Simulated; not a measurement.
Harmonic frequencies (cm⁻¹) at PBE0-D4/def2-TZVP from the program: 124, 212, 247, 361, 459, 518, 861, 931, 939, 1107, 1133, 1156, 1180, 1281, 1331, 1379, 1407, 1433, 1478, 1484, 1493, 3051, 3060, 3064, 3109, 3139, 3151.

Each molecule was computed in one conformer, which needn't be the lowest.

(1) Which molecule is it?
A. `Fc1ccccc1F`
B. `FCCCF`
C. `CC(F)CF`
D. `CC(C)(F)F`

Answers

(1) C.

Wall times of runs on species here: PBE0-D4/def2-TZVP vibrational analysis (4 runs), 93 s to 2.1 min each. They ran on 2 to 4 threads of various AMD EPYC and Arm Neoverse processors (where recorded), plus one NVIDIA H100 GPU for one of the runs. Some shared hosts and GPUs; development build.
